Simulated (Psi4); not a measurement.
# C6H8 (cis-2,3,4-hexatriene): PBE/6-31G(d) (spherical functions)

Aim: the vertical singlet–triplet gap of C6H8 (cis-2,3,4-hexatriene) at PBE/6-31G* (spherical functions), from 2 runs. 

Program for the calculation: Psi4 1.11.

1 further run of the same task is left out (set aside as unsound or not needed). Runs told in other sessions of the task aren't counted.

## Step 1: Starting point

C6H8 has 14 atoms, charge 0, and is taken as a singlet. As SMILES, `CC=C=C=CC`. The coordinates come from a PBE0-D4/def2-TZVP relaxation.

Bond lengths: C1–C2 1.493 Å, C2–C3 1.314 Å, C3–C4 1.264 Å, C4–C5 1.314 Å, C5–C6 1.493 Å, C1–H7 1.095 Å, C1–H8 1.090 Å, C1–H9 1.095 Å, C2–H10 1.089 Å, C5–H11 1.089 Å, C6–H12 1.095 Å, C6–H13 1.095 Å, C6–H14 1.090 Å. Some angles: C1–C2–C3 124.7°, C2–C3–C4 179.8°, C3–C4–C5 179.8°, C4–C5–C6 124.7°, C1–C2–H10 117.1°, C3–C2–H10 118.2°, C2–C1–H7 110.7°, C2–C1–H8 111.4°, C2–C1–H9 110.7°, C4–C5–H11 118.2°.

## Step 2: The energy at PBE/6-31G(d) (spherical functions)

File c6h8.dat:

```
memory 2200 mb

molecule system {
  0 1
  C      5.20050740     1.22210478     0.56489583
  C      3.62778283    -1.08613899     0.96228634
  C      1.18073868    -1.21605766     0.56570841
  C     -1.17389787    -1.33467577     0.18232078
  C     -3.62101761    -1.45149864    -0.21790432
  C     -5.20562856     0.69787586    -1.12816650
  H      6.69528076     0.85973090    -0.81906399
  H      4.05909392     2.80161347    -0.10062792
  H      6.13781156     1.78067003     2.32287025
  H      4.59594622    -2.77500612     1.62930297
  H     -4.57995913    -3.23770556     0.13481306
  H     -6.69987280     1.13396796     0.23494965
  H     -6.14404765     0.21327449    -2.90736254
  H     -4.07271885     2.39186415    -1.42404092
  units bohr
  symmetry c1
}

set {
  basis 6-31G*
  puream true
  e_convergence 1e-09
  d_convergence 1e-08
  scf_type pk
  dft_radial_points 99
  dft_spherical_points 590
}

e_tot, wfn = energy("pbe", return_wfn=True)
oeprop(wfn, "WIBERG_LOWDIN_INDICES", "LOWDIN_CHARGES", "MULLIKEN_CHARGES")
```

The run is started by

```bash
$ psi4 -n 1 c6h8.dat c6h8.out
```

c6h8.out, cut to the lines that bear on the results:

```text
[...]
  Running in c1 symmetry.
[...]
  Nuclear repulsion =  191.198299645233533
[...]
  Multiplicity = 1
[...]
  Nalpha       = 22
  Nbeta        = 22
[...]
    Number of basis functions: 100
[...]
   @RKS iter   1:  -232.49347436176629   -1.31727e-01   9.63012e-03 DIIS/ADIIS
[...]
   @RKS iter  12:  -233.03794540355881   -1.53477e-12   3.74138e-09 DIIS
[...]
    Orbital Energies [Eh]
    ---------------------
    Doubly Occupied:
       1A     -9.900434     2A     -9.900424     3A     -9.888742
       4A     -9.887728     5A     -9.884632     6A     -9.884628
       7A     -0.728176     8A     -0.704771     9A     -0.645021
      10A     -0.591755    11A     -0.541024    12A     -0.438372
      13A     -0.422995    14A     -0.369533    15A     -0.368797
      16A     -0.366305    17A     -0.365602    18A     -0.326605
      19A     -0.325394    20A     -0.280690    21A     -0.209462
      22A     -0.186459
[...]
  @RKS Final Energy:  -233.03794540355881
   => Energetics <=
    Nuclear Repulsion Energy =            191.1982996452335328
    One-Electron Energy =                -690.8569912572042995
    Two-Electron Energy =                 301.8132601199772580
    DFT Exchange-Correlation Energy =     -35.1925139115652854
    Empirical Dispersion Energy =           0.0000000000000000
    VV10 Nonlocal Energy =                  0.0000000000000000
    Total Energy =                       -233.0379454035588083
[...]
 Multipole Moments:
 ------------------------------------------------------------------------------------
     Multipole            Electronic (a.u.)      Nuclear  (a.u.)        Total (a.u.)
 ------------------------------------------------------------------------------------
 L = 1.  Multiply by 2.5417464519 to convert [e a0] to [Debye]
 Dipole X            :          0.0084132           -0.0088241           -0.0004109
 Dipole Y            :         -3.1461104            3.2982051            0.1520947
 Dipole Z            :          0.9226730           -0.9672151           -0.0445421
 Magnitude           :                                                    0.1584833
[...]
  Mulliken Charges: (a.u.)
   Center  Symbol    Alpha    Beta     Spin     Total
       1     C     3.25847  3.25847  0.00000 -0.51695
       2     C     3.20247  3.20247  0.00000 -0.40494
       3     C     2.88606  2.88606  0.00000  0.22788
       4     C     2.88606  2.88606  0.00000  0.22787
       5     C     3.20247  3.20247  0.00000 -0.40493
       6     C     3.25848  3.25848  0.00000 -0.51695
       7     H     0.41150  0.41150  0.00000  0.17700
       8     H     0.41130  0.41130  0.00000  0.17741
       9     H     0.41151  0.41151  0.00000  0.17699
      10     H     0.41869  0.41869  0.00000  0.16262
      11     H     0.41869  0.41869  0.00000  0.16262
[...]
```

Run time: 44 s. Hardware: 1 thread of Intel Xeon Platinum 8259CL at 2.50GHz (Skylake/Cascade Lake), shared host; peak memory 1.3 GiB.

## Step 3: The triplet: energy and forces at UPBE/6-31G(d) (spherical functions)

File c6h8.py:

```python
import psi4

psi4.set_memory('2200 MB')
psi4.set_num_threads(1)
psi4.set_output_file('output.dat', False)

geom = psi4.geometry("""
0 3
C      2.751990     0.646710     0.298930
C      1.919740    -0.574760     0.509220
C      0.624820    -0.643510     0.299360
C     -0.621200    -0.706280     0.096480
C     -1.916160    -0.768100    -0.115310
C     -2.754700     0.369300    -0.597000
H      3.542990     0.454950    -0.433430
H      2.147980     1.482550    -0.053250
H      3.247990     0.942290     1.229210
H      2.432070    -1.468470     0.862190
H     -2.423610    -1.713320     0.071340
H     -3.545420     0.600070     0.124330
H     -3.251290     0.112860    -1.538510
H     -2.155190     1.265720    -0.753570
symmetry c1
no_reorient
no_com
""")

psi4.set_options({
    'basis': '6-31G*',
    'reference': 'uks',
    'puream': True,
    'e_convergence': 1e-09,
    'd_convergence': 1e-08,
    'scf_type': 'pk',
    'dft_radial_points': 99,
    'dft_spherical_points': 590,
    'maxiter': 100,
})

e, wfn = psi4.gradient('PBE', return_wfn=True)
psi4.oeprop(wfn, 'QUADRUPOLE', 'MULLIKEN_CHARGES', 'LOWDIN_CHARGES', title='PBE')
print('gradient / Eh bohr^-1')
print(e.np.round(6))
print(f'energy = {wfn.energy():.10f} Eh')
```

The run is started by

```bash
$ python c6h8.py
```

output.dat, cut to the lines that bear on the results:

```text
[...]
  Running in c1 symmetry.
[...]
  Nuclear repulsion =  191.198299632381037
[...]
  Multiplicity = 3
[...]
  Nalpha       = 23
  Nbeta        = 21
[...]
    Number of basis functions: 100
[...]
   @UKS iter   1:  -232.39013553574239   -2.83879e-02   9.62014e-03 DIIS/ADIIS
[...]
   @UKS iter  13:  -232.93488121613456   -2.67164e-12   4.89245e-09 DIIS
[...]
   @S^2 Observed:                2.004331625E+00
[...]
  @UKS Final Energy:  -232.93488121613456
   => Energetics <=
    Nuclear Repulsion Energy =            191.1982996323810369
    One-Electron Energy =                -690.7672169664533612
    Two-Electron Energy =                 301.8667007991375613
    DFT Exchange-Correlation Energy =     -35.2326646811997648
    Empirical Dispersion Energy =           0.0000000000000000
    VV10 Nonlocal Energy =                  0.0000000000000000
    Total Energy =                       -232.9348812161345563
  UHF NO Occupations:
  HONO-2 :   21  A 1.9993635
  HONO-1 :   22  A 1.0000000
[...]
  -Total Gradient:
     Atom            X                  Y                   Z
    ------   -----------------  -----------------  -----------------
       1        0.004771805784     0.005320607186    -0.000693590151
       2       -0.099740438102    -0.004737319339    -0.016332578523
       3        0.146793727323     0.006150259715     0.024269309101
       4       -0.146782639077    -0.008645480057    -0.023532194491
       5        0.099735308549     0.005324404840     0.016160390018
       6       -0.004803799035     0.004827235386    -0.002281585579
       7       -0.007661799959     0.000035826546     0.005592316115
       8        0.003789192973    -0.006113428351     0.002463745311
       9       -0.005442206229    -0.003607479119    -0.006869890029
      10       -0.005740480069     0.004802221470    -0.002442088566
      11        0.005714983407     0.005388950758    -0.000548768882
      12        0.007667981043    -0.002958089369    -0.004739086229
[...]
```

Standard output:

```text
gradient / Eh bohr^-1
[[ 4.77200e-03  5.32100e-03 -6.94000e-04]
 [-9.97400e-02 -4.73700e-03 -1.63330e-02]
 [ 1.46794e-01  6.15000e-03  2.42690e-02]
 [-1.46783e-01 -8.64500e-03 -2.35320e-02]
 [ 9.97350e-02  5.32400e-03  1.61600e-02]
 [-4.80400e-03  4.82700e-03 -2.28200e-03]
 [-7.66200e-03  3.60000e-05  5.59200e-03]
 [ 3.78900e-03 -6.11300e-03  2.46400e-03]
 [-5.44200e-03 -3.60700e-03 -6.87000e-03]
 [-5.74000e-03  4.80200e-03 -2.44200e-03]
 [ 5.71500e-03  5.38900e-03 -5.49000e-04]
 [ 7.66800e-03 -2.95800e-03 -4.73900e-03]
 [ 5.45200e-03  7.05000e-04  7.71600e-03]
 [-3.75400e-03 -6.49200e-03  1.23800e-03]]
energy = -232.9348812161 Eh
```

Run time: 92 s. Hardware: 1 thread of Intel Xeon Platinum 8259CL at 2.50GHz (Skylake/Cascade Lake), shared host; peak memory 1.3 GiB.

## Step 4: What came out

Level: PBE/6-31G* (spherical functions).

```
                                        quantity          value
                           singlet: total energy  -233.03795 Eh
                          singlet: dipole moment         0.40 D
                            singlet: HOMO energy       -5.07 eV
                            singlet: LUMO energy       -1.52 eV
                          singlet: HOMO–LUMO gap        3.55 eV
                           triplet: total energy  -232.93488 Eh
                          triplet: dipole moment         0.45 D
     triplet: HOMO energy (highest over α and β)       -2.20 eV
                                   triplet: ⟨S²⟩          2.004
               triplet: largest force on an atom     7.657 eV/Å
vertical energy of the triplet above the singlet       2.805 eV
```

At this shape the triplet lies 2.80 eV (65 kcal/mol) above the singlet.
